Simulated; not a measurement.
**What a trial cell of ZnFe relaxes into**

Level of theory: DFT PBE, scalar-relativistic, plane waves, PAW. Cutoff 420 eV, Γ-centred k mesh, Gaussian smearing, collinear spin, first started from parallel moments.

ZnFe was placed on the CoSn structure type (P6/mmm, No. 191), with Zn in place of Co, Fe in place of Sn, at a guessed volume.

```xyz
6
Lattice="4.7172 0.0000 0.0000 -2.3586 4.0852 0.0000 0.0000 0.0000 3.8059" Properties=species:S:1:pos:R:3 pbc="T T T"
Zn    2.3586    0.0000    0.0000
Zn    1.1793    2.0426    0.0000
Zn   -1.1793    2.0426    0.0000
Fe    0.0000    0.0000    0.0000
Fe    0.0000    2.7235    1.9030
Fe    2.3586    1.3617    1.9030
```

Cell and atoms relax at zero pressure; the relaxation can't lower the symmetry of the start. After a coarse first stage the cell is made exact in the group found at 0.06 Å.

The zero of energy is the elements' standard structures at the same level; no fitted shifts are applied.

(1) Which crystal results?

(2) What are its volume, energy, gap and moment?

Answers

(1) It keeps P6/mmm (No. 191). The result has the CoSn (Zn on Co sites) structure. Conventional cell: a = 5.020 Å, c = 4.172 Å. Zn is coordinated by 4 Zn at 2.51 Å and 6 Fe at 2.51–2.54 Å; around Fe on Wyckoff site a (1 atom of the primitive cell) lie 6 Zn at 2.51 Å; Fe on Wyckoff site d (2 atoms of the primitive cell) is coordinated by 6 Zn at 2.54 Å and 3 Fe at 2.90 Å.

Space group P6/mmm (No. 191). a = 5.020 Å, b = 5.020 Å, c = 4.172 Å, α = 90.00°, β = 90.00°, γ = 120.00°
```json
{"atom": "Zn", "site": "3f", "symmetry": "mmm", "x": "0.5000", "y": "0.0000", "z": "0.0000"}
{"atom": "Fe", "site": "1a", "symmetry": "6/mmm", "x": "0.0000", "y": "0.0000", "z": "0.0000"}
{"atom": "Fe", "site": "2d", "symmetry": "-6m2", "x": "0.3333", "y": "0.6667", "z": "0.5000"}
```

(2) The volume per atom is 15.17 Å³ and the density is 6.63 g/cm³. The energy over the elements is 0.54 eV/atom, the gap on the 12×12×10 mesh is 0 eV (a metal) and the net moment per atom is 1.24 μB. The largest site moment is 2.77 μB.

The final run used a 12×12×10 mesh on its 6-atom cell and 0.10 eV smearing. For metals, differences of a few meV/atom aren't resolved. Symmetry constrained the relaxation, so the result can be a saddle point. The steps took of the order of 12 core-minutes in all.